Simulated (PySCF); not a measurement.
Zinc-blende AlAs was calculated with PBE0 (GTH pseudopotentials, Gaussian basis, DZ basis; PySCF).

The same calculation (at the measured cell, 22.677 Å³/atom) with different numerical settings:

| run | k mesh | gap on the mesh (eV) | total energy (eV/atom) |
|---|---|---|---|
| 1 | 2×2×2 | 2.939 | -113.6336 |
| 2 | 3×3×3 | 3.380 | -114.3321 |
| 3 | 4×4×4 | 2.711 | -114.4621 |

In the column total energy (eV/atom) the first row differs from the last by +0.8285 and the next to last by +0.1300.

The mesh of run 2 lacks the X point, where the other two runs have their conduction band minimum, so its gap on the mesh is too large and isn't comparable with theirs.

The last row is no converged limit: other settings stay fixed.

Spin–orbit coupling is not included.
